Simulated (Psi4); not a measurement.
# B3LYP/aug-cc-pVDZ run of [P2H3]− (SMILES [PH-]P), part 2 of 2

Psi4 1.11. Earlier steps stand in the parts before.

### 3 Doublet neutral P2H3 at the same level

h3p2.json

```json
{
 "schema_name": "qcschema_input",
 "schema_version": 1,
 "molecule": {
  "schema_name": "qcschema_molecule",
  "schema_version": 2,
  "symbols": ["P", "P", "H", "H", "H"],
  "geometry": [1.49320489, -2.09646216, 0.27176151, -0.90240092, 1.03228179, 0.14375147, 0.52823514, -2.76381894, 2.57834232, -1.85924484, 0.88849253, -2.32092383, 0.74018683, 2.93950678, -0.67295037],
  "molecular_charge": 0,
  "molecular_multiplicity": 2,
  "fix_symmetry": "c1"
 },
 "driver": "energy",
 "model": {
  "method": "b3lyp",
  "basis": "aug-cc-pVDZ"
 },
 "keywords": {
  "reference": "uks",
  "puream": true,
  "e_convergence": 1e-09,
  "d_convergence": 1e-08,
  "scf_type": "pk",
  "dft_radial_points": 99,
  "dft_spherical_points": 590,
  "maxiter": 200
 }
}
```

Started as:

```bash
$ psi4 --qcschema h3p2.json -n 1 --memory 1600MB
```

stdout:

```text
Psi4 1.11 release

   => Loading Basis Set <=

    Name: AUG-CC-PVDZ
    Role: ORBITAL
    Keyword: BASIS

         ---------------------------------------------------------
                                   SCF
                              UKS Reference
                        1 Threads,   1525 MiB Core
         ---------------------------------------------------------

  ==> Geometry <==

    Molecular point group: c1
    Full point group: C1

    Geometry (in Bohr), charge = 0, multiplicity = 2:

       Center              X                  Y                   Z               Mass
    ------------   -----------------  -----------------  -----------------  -----------------
         P            1.220714460062    -1.605640680679     0.080118824908    30.973761998420
         P           -1.174891349938     1.523103269321    -0.047891215092    30.973761998420
         H            0.255744710062    -2.272997460679     2.386699634908     1.007825032230
         H           -2.131735269938     1.379314009321    -2.512566515092     1.007825032230
         H            0.467696400062     3.430328259321    -0.864593055092     1.007825032230

  Running in c1 symmetry.

  Rotational constants: A =      3.10028  B =      0.22711  C =      0.22238 [cm^-1]
  Rotational constants: A =  92944.13002  B =   6808.54967  C =   6666.92023 [MHz]
  Nuclear repulsion =   83.733879900091779

  Charge       = 0
  Multiplicity = 2
  Electrons    = 33
  Nalpha       = 17
  Nbeta        = 16

  ==> Algorithm <==

  SCF Algorithm Type is PK.
  DIIS enabled.
  MOM disabled.
  Fractional occupation disabled.
  Guess Type is SAD.
  Energy threshold   = 1.00e-09
  Density threshold  = 1.00e-08
  Integral threshold = 1.00e-12

  ==> Primary Basis <==

  Basis Set: AUG-CC-PVDZ
    Blend: AUG-CC-PVDZ
    Number of shells: 37
    Number of basis functions: 81
    Number of Cartesian functions: 85
    Spherical Harmonics?: true
    Max angular momentum: 2

  ==> DFT Potential <==

   => LibXC <=

    Version 7.1.2

   => Composite Functional: B3LYP <=

    B3LYP Hyb-GGA Exchange-Correlation Functional

    Deriv               =              1
    GGA                 =           TRUE
    Meta                =          FALSE

    Exchange Hybrid     =           TRUE
    MP2 Hybrid          =          FALSE

   => Exchange Functionals <=

    0.0800   Slater exchange
    0.7200         Becke 88

   => Exact (HF) Exchange <=

    0.2000               HF

   => Correlation Functionals <=

    0.1900   Vosko, Wilk & Nusair (VWN5_RPA)
    0.8100   Lee, Yang & Parr

   => LibXC Density Thresholds  <==

    XC_HYB_GGA_XC_B3LYP:  1.00E-15

   => Molecular Quadrature <=

    Radial Scheme          =       TREUTLER
    Pruning Scheme         =           NONE
    Nuclear Scheme         =       TREUTLER

    Blocking Scheme        =         OCTREE
    BS radius alpha        =              1
    Pruning alpha          =              1
    Radial Points          =             99
    Spherical Points       =            590
    Total Points           =         282910
    Total Blocks           =           2110
    Max Points             =            256
    Max Functions          =             81
    Weights Tolerance      =       1.00E-15

  ==> Integral Setup <==

  Using in-core PK algorithm.
   Calculation information:
      Number of atoms:                   5
      Number of AO shells:              37
      Number of primitives:            127
      Number of atomic orbitals:        85
      Number of basis functions:        81

      Integral cutoff                 1.00e-12
      Number of threads:                 1

  Performing in-core PK
  Using 11032362 doubles for integral storage.
  We computed 247453 shell quartets total.
  Whereas there are 247456 unique shell quartets.

  ==> DiskJK: Disk-Based J/K Matrices <==

    J tasked:                  Yes
    K tasked:                  Yes
    wK tasked:                  No
    Memory [MiB]:              490
    Schwarz Cutoff:          1E-12

  Cached 100.0% of DFT collocation blocks in 0.639 [GiB].

  Minimum eigenvalue in the overlap matrix is 3.3796280317E-04.
  Reciprocal condition number of the overlap matrix is 4.5120884817E-05.
    Using symmetric orthogonalization.

  ==> Pre-Iterations <==

  SCF Guess: Superposition of Atomic Densities via on-the-fly atomic UHF (no occupation information).

   -------------------------
    Irrep   Nso     Nmo
   -------------------------
     A         81      81
   -------------------------
    Total      81      81
   -------------------------

  ==> Iterations <==

                        Total Energy        Delta E     RMS |[F,P]|

   @UKS iter SAD:  -684.27499851475602   -6.84275e+02   0.00000e+00
   @UKS iter   1:  -684.42600213032915   -1.51004e-01   3.72795e-03 DIIS/ADIIS
   @UKS iter   2:  -684.44556153254689   -1.95594e-02   3.17314e-03 DIIS/ADIIS
   @UKS iter   3:  -684.49240427718053   -4.68427e-02   4.50224e-04 DIIS/ADIIS
   @UKS iter   4:  -684.49343566689720   -1.03139e-03   8.58970e-05 DIIS
   @UKS iter   5:  -684.49346997714144   -3.43102e-05   4.17715e-05 DIIS
   @UKS iter   6:  -684.49347953131496   -9.55417e-06   6.53872e-06 DIIS
   @UKS iter   7:  -684.49347984699989   -3.15685e-07   2.40609e-06 DIIS
   @UKS iter   8:  -684.49347988316515   -3.61653e-08   8.61018e-07 DIIS
   @UKS iter   9:  -684.49347988868362   -5.51847e-09   2.20216e-07 DIIS
   @UKS iter  10:  -684.49347988927741   -5.93786e-10   7.77014e-08 DIIS
   @UKS iter  11:  -684.49347988943248   -1.55069e-10   2.47143e-08 DIIS
   @UKS iter  12:  -684.49347988946204   -2.95586e-11   7.63170e-09 DIIS
  Energy and wave function converged.

  ==> Post-Iterations <==

   Electrons on quadrature grid:
      Nalpha   =   16.9999999937 ; deviation = -6.324e-09
      Nbeta    =   16.0000000489 ; deviation = 4.891e-08
      Ntotal   =   33.0000000426 ; deviation = 4.259e-08

   @Spin Contamination Metric:   4.439078749E-03
   @S^2 Expected:                7.500000000E-01
   @S^2 Observed:                7.544390787E-01
   @S   Expected:                5.000000000E-01
   @S   Observed:                5.000000000E-01

    Orbital Energies [Eh]
    ---------------------

    Alpha Occupied:

       1A    -77.104160     2A    -77.090620     3A     -6.576054
       4A     -6.563172     5A     -4.742203     6A     -4.735814
       7A     -4.733083     8A     -4.724760     9A     -4.724556
      10A     -4.720446    11A     -0.712231    12A     -0.586763
      13A     -0.402825    14A     -0.377030    15A     -0.353889
      16A     -0.255280    17A     -0.249309

    Alpha Virtual:

      18A     -0.017327    19A     -0.009362    20A      0.005773
      21A      0.015458    22A      0.035694    23A      0.038337
      24A      0.045580    25A      0.065806    26A      0.068085
      27A      0.076595    28A      0.096770    29A      0.100061
      30A      0.103249    31A      0.125852    32A      0.147792
      33A      0.149413    34A      0.166757    35A      0.176712
      36A      0.227197    37A      0.261583    38A      0.281858
      39A      0.285336    40A      0.321311    41A      0.328582
      42A      0.348299    43A      0.361249    44A      0.370782
      45A      0.390387    46A      0.392268    47A      0.418438
      48A      0.431725    49A      0.444342    50A      0.451624
      51A      0.474151    52A      0.556258    53A      0.590046
      54A      0.594870    55A      0.626631    56A      0.658866
      57A      0.673097    58A      0.680142    59A      0.698536
      60A      0.726532    61A      0.800660    62A      0.801282
      63A      0.809101    64A      0.826901    65A      0.862831
      66A      0.894997    67A      0.916863    68A      1.013886
      69A      1.035183    70A      1.079168    71A      1.205535
      72A      1.395137    73A      1.562784    74A      1.634566
      75A      1.654103    76A      1.704229    77A      1.746887
      78A      1.774050    79A      2.042340    80A      2.051706
      81A      2.083016

    Beta Occupied:

       1A    -77.100208     2A    -77.090852     3A     -6.571752
       4A     -6.563430     5A     -4.733206     6A     -4.730670
       7A     -4.728618     8A     -4.725173     9A     -4.724892
      10A     -4.720723    11A     -0.697868    12A     -0.569578
      13A     -0.392307    14A     -0.369191    15A     -0.344490
      16A     -0.245088

    Beta Virtual:

      17A     -0.142444    18A     -0.016149    19A     -0.006184
      20A      0.010180    21A      0.017217    22A      0.038659
      23A      0.039027    24A      0.047601    25A      0.069413
      26A      0.073026    27A      0.087521    28A      0.101180
      29A      0.101742    30A      0.105543    31A      0.129828
      32A      0.151329    33A      0.160453    34A      0.170498
      35A      0.190809    36A      0.232566    37A      0.264802
      38A      0.283079    39A      0.293621    40A      0.328534
      41A      0.331027    42A      0.354059    43A      0.364635
      44A      0.372420    45A      0.391877    46A      0.394362
      47A      0.424801    48A      0.435821    49A      0.446680
      50A      0.454182    51A      0.474700    52A      0.587327
      53A      0.593846    54A      0.602863    55A      0.637146
      56A      0.668090    57A      0.680674    58A      0.699793
      59A      0.710134    60A      0.731854    61A      0.804013
      62A      0.809624    63A      0.822924    64A      0.829941
      65A      0.879955    66A      0.899223    67A      0.922838
      68A      1.019945    69A      1.040481    70A      1.086349
      71A      1.210973    72A      1.405463    73A      1.568819
      74A      1.640871    75A      1.660444    76A      1.704975
      77A      1.752530    78A      1.779596    79A      2.048042
      80A      2.055730    81A      2.088818

    Final Occupation by Irrep:
              A
    DOCC [    16 ]
    SOCC [     1 ]
    NA   [    17 ]
    NB   [    16 ]

  @UKS Final Energy:  -684.49347988946204

   => Energetics <=

    Nuclear Repulsion Energy =             83.7338799000917788
    One-Electron Energy =               -1112.1727971077523307
    Two-Electron Energy =                 382.3260497821638069
    DFT Exchange-Correlation Energy =     -38.3806124639653419
    Empirical Dispersion Energy =           0.0000000000000000
    VV10 Nonlocal Energy =                  0.0000000000000000
    Total Energy =                       -684.4934798894620371

  UHF NO Occupations:
  HONO-2 :   15  A 1.9997562
  HONO-1 :   16  A 1.9983884
  HONO-0 :   17  A 1.0000000
  LUNO+0 :   18  A 0.0016116
  LUNO+1 :   19  A 0.0002438
  LUNO+2 :   20  A 0.0002016
  LUNO+3 :   21  A 0.0001193

Computation Completed

Properties will be evaluated at   0.000000,   0.000000,   0.000000 [a0]

Properties computed using the SCF density matrix

 Multipole Moments:

 ------------------------------------------------------------------------------------
     Multipole            Electronic (a.u.)      Nuclear  (a.u.)        Total (a.u.)
 ------------------------------------------------------------------------------------

 L = 1.  Multiply by 2.5417464519 to convert [e a0] to [Debye]
 Dipole X            :          0.7380632           -0.7209475            0.0171157
 Dipole Y            :         -1.2745147            1.2985836            0.0240690
 Dipole Z            :          0.4420777           -0.5070458           -0.0649681
 Magnitude           :                                                    0.0713661

 ------------------------------------------------------------------------------------

	total time  =         12 seconds =       0.20 minutes

    Psi4 run time: 0:00:12.57
```

The result, in JSON:

```text
{
 "driver": "energy",
 "model": {
  "method": "b3lyp",
  "basis": "aug-cc-pVDZ"
 },
 "success": true,
 "return_result": -684.493479889462,
 "properties": {
  "calcinfo_nbasis": 81,
  "calcinfo_nmo": 81,
  "calcinfo_nalpha": 17,
  "calcinfo_nbeta": 16,
  "calcinfo_natom": 5,
  "nuclear_repulsion_energy": 83.73387990009178,
  "return_energy": -684.493479889462,
  "scf_one_electron_energy": -1112.1727971077523,
  "scf_two_electron_energy": 382.3260497821638,
  "scf_xc_energy": -38.38061246396534,
  "scf_dipole_moment": [0.01711573646969433, 0.024068975811387006, -0.06496812744343478],
  "scf_total_energy": -684.493479889462,
  "scf_iterations": 12
 }
}
```

Run time: 14 s. Hardware: 1 thread of Intel Xeon 6975P-C (Granite Rapids), shared host; peak memory 1 GiB.

### 4 Outcome

What follows sums up all 2 parts.

Level: B3LYP/aug-cc-pVDZ.

| quantity | value |
| --- | --- |
| singlet [P2H3]−: total energy | -684.55665 Eh |
| singlet [P2H3]−: HOMO energy | 0.36 eV |
| singlet [P2H3]−: LUMO energy | 3.10 eV |
| singlet [P2H3]−: HOMO–LUMO gap (to an unbound level, set by the basis) | 2.75 eV |
| doublet neutral P2H3: total energy | -684.49348 Eh |
| doublet neutral P2H3: dipole moment | 0.18 D |
| doublet neutral P2H3: HOMO energy (highest over α and β) | -6.67 eV |
| doublet neutral P2H3: LUMO energy (lowest over α and β) | -3.88 eV |
| doublet neutral P2H3: ⟨S²⟩ | 0.754 |
| vertical detachment energy (to the doublet neutral) | 1.719 eV |

In words: Removing an electron at fixed nuclei costs 1.72 eV (166 kJ/mol). Mulliken charges (singlet [P2H3]−) run from -0.90 on P1 to +0.26 on H3; in a basis this large or diffuse they mean little. The HOMO (singlet [P2H3]−) lies at positive energy, 0.36 eV; only total energies tell whether the electron is bound.
